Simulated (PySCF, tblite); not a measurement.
# C5H4O: excited states, first hyperpolarisability

Wanted: excited states, first hyperpolarisability for C5H4O (`C#CC#COC`).

Programs: tblite 0.8.0 and PySCF 2.14.0, with routines of our own; each step states its level. All values are computed. Atoms count from 0.

## 1. The starting structure

10 atoms, charge 0, multiplicity 1; geometry from: force field or distance geometry start.

## 2. Geometry optimisation with GFN2-xTB

The job: settings as JSON, then the geometry in Å.

```
{"job": {"kind": "relax", "xc": "GFN2-xTB", "basis": "xTB"}, "charge": 0, "multiplicity": 1}
C      3.628800     0.302500    -0.415500
C      2.404600     0.255400    -0.464400
C      0.996000     0.198000    -0.479200
C     -0.222400     0.160600    -0.495900
O     -1.602100     0.114000    -0.470700
C     -2.313300    -0.639500     0.489900
H      4.685200     0.359700    -0.394800
H     -2.825800    -1.456100    -0.052800
H     -1.624400    -1.079700     1.260600
H     -3.117700    -0.063100     1.000200
```

Command:

```sh
OMP_NUM_THREADS=1 python excited_run.py task.json out
```

The driver reads the jobs from task.json and runs them one after another.

Log:

```text
step      E/eV     max force
  0    -453.01226    2.692
  1    -453.07966    3.317
  2    -453.20237    1.202
  3    -453.23983    2.299
  4    -453.30817    1.307
  5    -453.33478    0.399
  6    -453.34538    0.325
  7    -453.35763    0.349
  8    -453.36019    0.167
  9    -453.36122    0.083
 10    -453.36195    0.109
 11    -453.36277    0.113
 12    -453.36355    0.125
 13    -453.36458    0.137
 14    -453.36601    0.117
 15    -453.36771    0.152
 16    -453.36890    0.107
 17    -453.36947    0.068
 18    -453.36979    0.043
 19    -453.37002    0.052
 20    -453.37021    0.041
 21    -453.37033    0.028
 22    -453.37040    0.030
 23    -453.37048    0.033
 24    -453.37058    0.034
 25    -453.37070    0.029
 26    -453.37081    0.032
 27    -453.37091    0.032
 28    -453.37107    0.045
 29    -453.37138    0.055
 30    -453.37190    0.065
 31    -453.37251    0.070
 32    -453.37295    0.068
 33    -453.37335    0.063
 34    -453.37393    0.066
 35    -453.37462    0.083
 36    -453.37524    0.078
 37    -453.37564    0.068
 38    -453.37593    0.052
 39    -453.37618    0.047
 40    -453.37643    0.051
 41    -453.37666    0.062
 42    -453.37682    0.057
 43    -453.37710    0.053
 44    -453.37744    0.056
 45    -453.37778    0.052
 46    -453.37821    0.062
 47    -453.37903    0.100
 48    -453.38025    0.173
 49    -453.38224    0.247
 50    -453.38516    0.203
 51    -453.38569    0.246
 52    -453.38849    0.255
 53    -453.39038    0.094
 54    -453.39144    0.090
 55    -453.39218    0.110
 56    -453.39282    0.105
 57    -453.39460    0.126
 58    -453.39513    0.080
 59    -453.39590    0.102
 60    -453.39648    0.079
 61    -453.39703    0.092
 62    -453.39744    0.090
 63    -453.39802    0.070
 64    -453.39895    0.083
 65    -453.40039    0.122
 66    -453.40187    0.127
 67    -453.40307    0.100
 68    -453.40380    0.087
 69    -453.40436    0.105
 70    -453.40498    0.073
 71    -453.40575    0.061
 72    -453.40640    0.048
 73    -453.40657    0.043
 74    -453.40669    0.022
 75    -453.40676    0.020
 76    -453.40678    0.012
 77    -453.40679    0.012
 78    -453.40679    0.014
 79    -453.40681    0.017
 80    -453.40683    0.014
 81    -453.40684    0.007
```

Step by step: (not every step is listed)

```csv
step,energy from step 0 (eV),largest force (eV/Å)
0,0.0000,2.6923
1,-0.0674,3.3169
2,-0.1901,1.2017
3,-0.2276,2.2987
4,-0.2959,1.3074
5,-0.3225,0.3987
6,-0.3331,0.3251
7,-0.3454,0.3487
8,-0.3479,0.1665
14,-0.3537,0.1172
20,-0.3579,0.0409
26,-0.3585,0.0323
32,-0.3607,0.0677
38,-0.3637,0.0523
44,-0.3652,0.0557
50,-0.3729,0.2028
56,-0.3806,0.1047
62,-0.3852,0.0900
68,-0.3915,0.0871
74,-0.3944,0.0217
76,-0.3945,0.0124
77,-0.3945,0.0122
78,-0.3945,0.0145
79,-0.3945,0.0166
80,-0.3946,0.0140
81,-0.3946,0.0075
```

Close pairs (by a distance rule), those that changed most:

```
 bond  before (Å)  after (Å)  change (Å)
C3–O4       1.381      1.298      -0.083
C1–C2       1.410      1.357      -0.053
C5–H8       1.124      1.094      -0.029
C5–H9       1.113      1.089      -0.025
C0–C1       1.226      1.205      -0.022
C5–H7       1.106      1.094      -0.012
C2–C3       1.219      1.208      -0.011
C0–H6       1.058      1.048      -0.010
```

The final coordinates are the input of the step that follows.

## 3. Infrared spectrum with GFN2-xTB

The job: settings as JSON, then the geometry in Å.

```
{"job": {"kind": "ir", "xc": "GFN2-xTB", "basis": "xTB"}, "charge": 0, "multiplicity": 1}
C      3.487727     0.167571    -0.532693
C      2.287836     0.222379    -0.442652
C      0.936223     0.263182    -0.331966
C     -0.266835     0.344269    -0.261120
O     -1.559400     0.430153    -0.179376
C     -2.215359    -0.649935     0.463505
H      4.531602     0.129969    -0.614520
H     -2.045791    -1.588173    -0.073498
H     -1.870406    -0.760630     1.496137
H     -3.276715    -0.406973     0.453655
```

Log:

```text
mode    cm-1     km/mol
  1     106.4      2.66
  2     115.2      0.21
  3     141.5      0.01
  4     180.5      2.16
  5     282.2     15.34
  6     357.6      3.28
  7     358.4      0.04
  8     474.8      0.77
  9     613.1     18.30
 10     639.2     14.28
 11     706.1     54.23
 12    1003.6     55.60
 13    1118.0      1.55
 14    1146.0      6.61
 15    1295.3    261.49
 16    1403.2      1.62
 17    1460.1      7.09
 18    1472.2      9.61
 19    2224.9     13.73
 20    2380.6    453.84
 21    2949.2     34.95
 22    2963.2     36.79
 23    3033.7     13.56
 24    3408.9      9.91
```

The strongest bands and the atoms that carry them (share of the mass-weighted mode):

```csv
cm⁻¹,km/mol,atoms
282,15.3,"C3 43 %, C2 21 %, C1 17 %, O4 11 %"
613,18.3,H6 83 %
706,54.2,"O4 41 %, C0 24 %, C1 17 %"
1004,55.6,"C5 43 %, O4 38 %"
1295,261.5,"O4 31 %, C2 30 %, C3 22 %"
2381,453.8,"C2 46 %, C3 46 %"
2949,35.0,"H8 47 %, H7 45 %"
2963,36.8,"H7 49 %, H8 47 %"
```

## 4. Excited states: TDA PBE0/def2-TZVP

The job, as its differences from that of step 3:

```diff
@@ -1,2 +1,2 @@
-{"job": {"kind": "ir", "xc": "GFN2-xTB", "basis": "xTB"}, "charge": 0, "multiplicity": 1}
+{"job": {"kind": "states", "xc": "PBE0", "basis": "def2-TZVP", "tda": true, "soc": true, "nstates": 6, "ntriplets": 4, "nquad": 4}, "charge": 0, "multiplicity": 1}
 C      3.487727     0.167571    -0.532693
```

Method: TDA PBE0/def2-TZVP excited states, vertical, gas phase, spin-orbit mean-field couplings.

Log:

```text
coarse grid: 9000 points
cycle   1  E = -267.7371602656  dE =  1.037e+00  |g| = 5.048e-01  |ddm| = 4.596e+00
cycle   2  E = -267.6981021267  dE =  3.906e-02  |g| = 6.374e-01  |ddm| = 2.262e+00
cycle   3  E = -267.7791893116  dE = -8.109e-02  |g| = 2.009e-01  |ddm| = 1.042e+00
cycle   4  E = -267.7890080922  dE = -9.819e-03  |g| = 7.225e-02  |ddm| = 3.954e-01
cycle   5  E = -267.7900748479  dE = -1.067e-03  |g| = 1.721e-02  |ddm| = 1.430e-01
cycle   6  E = -267.7901332733  dE = -5.843e-05  |g| = 2.976e-03  |ddm| = 2.436e-02
cycle   7  E = -267.7901345534  dE = -1.280e-06  |g| = 1.931e-03  |ddm| = 5.164e-03
final grid: 88736 points
cycle   8  E = -267.7808003662  dE = -3.354e-05  |g| = 9.183e-03  |ddm| = 1.577e-01
cycle   9  E = -267.7807682430  dE =  3.212e-05  |g| = 1.501e-02  |ddm| = 2.670e-02
cycle  10  E = -267.7808145701  dE = -4.633e-05  |g| = 2.854e-03  |ddm| = 2.158e-02
cycle  11  E = -267.7808167875  dE = -2.217e-06  |g| = 5.997e-04  |ddm| = 3.656e-03
cycle  12  E = -267.7808168610  dE = -7.353e-08  |g| = 1.589e-04  |ddm| = 1.176e-03
cycle  13  E = -267.7808168662  dE = -5.188e-09  |g| = 4.942e-05  |ddm| = 2.437e-04
cycle  14  E = -267.7808168667  dE = -4.364e-10  |g| = 2.382e-05  |ddm| = 7.474e-05
converged SCF energy = -267.7808168667

Singlet excitations
state   eV       nm        f     d(h-e)  d(exc)  Lambda  PR(NTO)  |dmu|/D   mu/D   main configurations
  1   4.5683   271.4   0.00002   0.254   2.947   0.517   1.034    0.835    3.195   H->L 0.98
  2   5.0308   246.5   0.00109   0.201   2.921   0.827   2.015    0.703    3.039   H->L+1 0.51, H-1->L 0.48
  3   5.2951   234.1   0.00001   0.128   2.866   0.543   1.035    0.543    2.872   H-1->L+1 0.98
  4   6.5009   190.7   0.02408   2.207   3.778   0.367   1.006    7.606    5.492   H->L+2 0.95
  5   6.9826   177.6   0.01376   2.503   3.928   0.345   1.006                     H-1->L+2 0.96
  6   7.1653   173.0   0.00064   0.246   2.752   0.485   1.380                     H-2->L 0.82, H->L+3 0.10

Triplet excitations (Tamm-Dancoff)
state   eV     d(h-e)  d(exc)  Lambda  PR(NTO)   main configurations
  1   3.8989   0.058   2.710   0.819   2.103   H-1->L 0.51, H->L+1 0.45
  2   4.1322   0.152   2.833   0.518   1.289   H->L 0.86, H-1->L+1 0.11
  3   4.2821   0.110   2.787   0.822   2.055   H->L+1 0.51, H-1->L 0.46
  4   4.9949   0.120   2.845   0.540   1.287   H-1->L+1 0.87, H->L 0.12
S1 - T1 = 0.6694 eV

Spin-orbit couplings |<S|Hso|T>| (cm-1)
             T1       T2       T3       T4
S0        0.353    1.594    0.414    7.801
S1        2.528    0.017   21.909    0.024
S2        0.037   32.335    0.020   14.859
S3        0.580    0.016   27.901    0.027
S4        1.715    1.068    1.319    0.650
S5        0.568    0.399    0.644    1.888
S6        3.331    0.423    2.216    0.252
T1 sublevels (cm-1): 0.000 0.000 0.234   radiative rates (1/s): 0.00664 0.00298 0.0486
```

It took 16 s on 1 thread of Intel Xeon 6975P-C, shared host; peak memory 0.77 GiB.

In short:

| quantity | value |
| --- | --- |
| S1 less T1 | 0.67 eV |

Orbitals, density, ELF and potential are computed afterwards from the orbital file.

Frontier orbitals at PBE0/def2-TZVP, with the share of their density that lies nearest to each atom:

```
orbital  energy (eV)                                                 lies on
   HOMO        -6.72                C0, C2 about 25 % each; C3 20 %; O4 14 %
   LUMO        -0.33  C0, C3 about 24 % each; C1, C2 about 16 % each; H6 9 %
```

ELF in a plane through or near 8 of the atoms.

Values, 10 rows by 14 columns:
```
0.00 0.00 0.00 0.00 0.00 0.00 0.00 0.00 0.00 0.00 0.00 0.00 0.00 0.00
0.00 0.00 0.00 0.00 0.00 0.00 0.02 0.00 0.04 0.01 0.00 0.00 0.00 0.00
0.00 0.00 0.00 0.03 0.06 0.03 0.43 0.10 0.63 0.22 0.00 0.00 0.00 0.00
0.00 0.00 0.03 0.33 0.58 0.35 0.80 0.52 0.78 0.27 0.54 0.03 0.00 0.00
0.00 0.00 0.63 0.65 0.86 0.87 0.26 0.78 0.42 0.42 1.00 0.59 0.00 0.00
0.00 0.02 0.99 0.66 0.83 0.77 0.60 0.75 0.30 0.83 0.99 0.51 0.00 0.00
0.00 0.00 0.97 0.82 0.81 0.42 0.44 0.35 0.30 0.60 0.18 0.01 0.00 0.00
0.00 0.00 0.20 0.27 0.46 0.06 0.04 0.01 0.07 0.18 0.01 0.00 0.00 0.00
0.00 0.00 0.00 0.01 0.03 0.00 0.00 0.00 0.00 0.01 0.00 0.00 0.00 0.00
0.00 0.00 0.00 0.00 0.00 0.00 0.00 0.00 0.00 0.00 0.00 0.00 0.00 0.00
```
The map spans 14.3 Å across and 7.1 Å up, centred on the molecule. Atoms in the plane (x, y in Å): C0 (-3.5, -0.2), C1 (-2.4, 0.1), C2 (-1.0, 0.4), C3 (0.1, 0.6), O4 (1.4, 0.9), C5 (2.3, -0.2), H6 (-4.6, -0.4), H9 (3.3, 0.3).

On the surface of density 0.002 e/bohr³ the electrostatic potential runs from -0.90 V near C1 to 1.46 V near H6.

## 5. Excited states: TDDFT CAM-B3LYP/def2-SVPD

The job, as its differences from that of step 4:

```diff
@@ -1,2 +1,2 @@
-{"job": {"kind": "states", "xc": "PBE0", "basis": "def2-TZVP", "tda": true, "soc": true, "nstates": 6, "ntriplets": 4, "nquad": 4}, "charge": 0, "multiplicity": 1}
+{"job": {"kind": "states", "xc": "CAM-B3LYP", "basis": "def2-SVPD", "tpa": true, "nstates": 6, "nquad": 5, "ntriplets": 0}, "charge": 0, "multiplicity": 1}
 C      3.487727     0.167571    -0.532693
```

Method: TDDFT CAM-B3LYP/def2-SVPD excited states, vertical, gas phase, two-photon moments by quadratic response.

Log:

```text
coarse grid: 9000 points
cycle   1  E = -267.5649851120  dE =  1.096e+00  |g| = 4.598e-01  |ddm| = 5.567e+01
cycle   2  E = -267.5631774428  dE =  1.808e-03  |g| = 4.856e-01  |ddm| = 5.816e+00
cycle   3  E = -267.6111325410  dE = -4.796e-02  |g| = 9.010e-02  |ddm| = 2.709e+00
cycle   4  E = -267.6128195925  dE = -1.687e-03  |g| = 4.567e-02  |ddm| = 4.613e-01
cycle   5  E = -267.6132575232  dE = -4.379e-04  |g| = 1.184e-02  |ddm| = 1.765e-01
cycle   6  E = -267.6132871744  dE = -2.965e-05  |g| = 3.185e-03  |ddm| = 1.695e-01
cycle   7  E = -267.6132897303  dE = -2.556e-06  |g| = 1.364e-03  |ddm| = 3.439e-02
final grid: 88736 points
cycle   8  E = -267.6744741752  dE = -2.399e-05  |g| = 3.143e-03  |ddm| = 5.810e-01
cycle   9  E = -267.6744720062  dE =  2.169e-06  |g| = 4.435e-03  |ddm| = 2.712e-02
cycle  10  E = -267.6744765580  dE = -4.552e-06  |g| = 6.588e-04  |ddm| = 1.904e-02
cycle  11  E = -267.6744766612  dE = -1.033e-07  |g| = 1.559e-04  |ddm| = 2.737e-03
cycle  12  E = -267.6744766696  dE = -8.387e-09  |g| = 8.765e-05  |ddm| = 1.776e-03
cycle  13  E = -267.6744766722  dE = -2.587e-09  |g| = 2.978e-05  |ddm| = 7.424e-04
cycle  14  E = -267.6744766728  dE = -6.405e-10  |g| = 1.500e-05  |ddm| = 2.847e-04
converged SCF energy = -267.6744766728

Singlet excitations
state   eV       nm        f     d(h-e)  d(exc)  Lambda  PR(NTO)  |dmu|/D   mu/D   delta(TPA)   sigma/GM   main configurations
  1   4.5730   271.1   0.00002   0.234   2.841   0.483   1.034    0.897    3.097        0.05      0.000   H->L 0.87
  2   5.0300   246.5   0.00094   0.180   2.780   0.773   2.061    0.779    2.966       10.30      0.095   H->L+1 0.50, H-1->L 0.43
  3   5.2788   234.9   0.00001   0.128   2.763   0.534   1.096    0.602    2.794        0.11      0.001   H-1->L+1 0.96
  4   6.2071   199.7   0.00845   1.256   3.632   0.379   1.023    4.726    3.485       24.35      0.344   H->L+2 0.79, H->L+3 0.10
  5   6.6940   185.2   0.00622   1.323   3.667   0.436   1.025    4.850    3.555       38.20      0.627   H-1->L+2 0.77, H-1->L+3 0.12
  6   7.2002   172.2   0.00615   0.602   3.198   0.431   2.025                                            H-2->L 0.52, H->L+3 0.26
```

It took 11 s on 1 thread of Intel Xeon 6975P-C, shared host; peak memory 0.68 GiB.

## 6. First hyperpolarisability: quadratic response PBE0/def2-SVPD

The job, as its differences from that of step 5:

```diff
@@ -1,2 +1,2 @@
-{"job": {"kind": "states", "xc": "CAM-B3LYP", "basis": "def2-SVPD", "tpa": true, "nstates": 6, "nquad": 5, "ntriplets": 0}, "charge": 0, "multiplicity": 1}
+{"job": {"kind": "beta", "xc": "PBE0", "basis": "def2-SVPD", "wavelengths": [1550, 1064, 694.3]}, "charge": 0, "multiplicity": 1}
 C      3.487727     0.167571    -0.532693
```

Level: quadratic response PBE0/def2-SVPD first hyperpolarisability, Taylor convention, gas phase.

Log:

```text
coarse grid: 9000 points
cycle   1  E = -267.3995670202  dE =  9.964e-01  |g| = 4.544e-01  |ddm| = 4.214e+01
cycle   2  E = -267.3591337172  dE =  4.043e-02  |g| = 6.000e-01  |ddm| = 5.181e+00
cycle   3  E = -267.4369322947  dE = -7.780e-02  |g| = 1.849e-01  |ddm| = 2.755e+00
cycle   4  E = -267.4455577656  dE = -8.625e-03  |g| = 6.452e-02  |ddm| = 8.844e-01
cycle   5  E = -267.4464256307  dE = -8.679e-04  |g| = 1.275e-02  |ddm| = 1.616e-01
cycle   6  E = -267.4464598909  dE = -3.426e-05  |g| = 3.102e-03  |ddm| = 1.523e-01
cycle   7  E = -267.4464612490  dE = -1.358e-06  |g| = 2.170e-03  |ddm| = 2.986e-02
final grid: 88736 points
cycle   8  E = -267.4940496843  dE = -1.329e-05  |g| = 9.000e-03  |ddm| = 5.074e-01
cycle   9  E = -267.4940133405  dE =  3.634e-05  |g| = 1.529e-02  |ddm| = 1.053e-01
cycle  10  E = -267.4940650939  dE = -5.175e-05  |g| = 2.739e-03  |ddm| = 3.977e-02
cycle  11  E = -267.4940672077  dE = -2.114e-06  |g| = 4.306e-04  |ddm| = 1.067e-02
cycle  12  E = -267.4940672486  dE = -4.094e-08  |g| = 9.130e-05  |ddm| = 3.088e-03
cycle  13  E = -267.4940672502  dE = -1.568e-09  |g| = 4.345e-05  |ddm| = 3.593e-04
cycle  14  E = -267.4940672506  dE = -3.434e-10  |g| = 2.239e-05  |ddm| = 3.995e-04
converged SCF energy = -267.4940672506

Lowest singlets (eV, f): 4.5616 0.0000  5.0358 0.0009  5.2943 0.0000

First hyperpolarisability (au)
process     nm      |vector|   parallel      HRS      DR
static         -      309.23      90.13     128.42    4.95
shg       1550.0      328.15      95.48     136.48   4.941
eope      1550.0      315.35      91.87          -       -
shg       1064.0      351.50      102.0     146.47   4.929
eope      1064.0      322.44      93.88          -       -
shg        694.3      424.13     121.53     177.86   4.887
eope       694.3      341.61      99.25          -       -
```

Wall time 10 s (1 thread of Intel Xeon 6975P-C, shared host); peak memory 0.66 GiB.

## 7. Results

```
                                            quantity                                                                  value
           strongest single infrared mode (GFN2-xTB)                                                  2381 cm⁻¹, 454 km/mol
                        zero-point energy (GFN2-xTB)                                                          42.6 kcal/mol
             S1 less T1 (step 4, TDA PBE0/def2-TZVP)                                                                0.67 eV
               surface potential, least and greatest                                                     -0.90 V and 1.46 V
β vector (step 6, quadratic response PBE0/def2-SVPD)  static 309, SHG 1550.0 nm 328, SHG 1064.0 nm 352, SHG 694.3 nm 424 au
```

**Reading.** No mode is imaginary among the 24: a minimum at this level. The strongest single mode, at 2381 cm⁻¹, moves mainly C2 and C3. Unscaled tight-binding wavenumbers are off by several per cent, some by more. Its intensities can rank the bands wrongly. In step 4, the number of triplets below S1 is 3, and the largest singlet-triplet spin-orbit coupling is S2–T2, 32.34 cm⁻¹. At PBE0/def2-TZVP, counted by nearest atom on the grid, the HOMO lies on C0, C2 about 25 % each; C3 20 %, the LUMO on C0, C3 about 24 % each; C1, C2 about 16 % each. β grows from 309 au (static) to 424 au for doubling at 694.3 nm: normal dispersion, which grows as twice the photon energy moves toward the bright states.
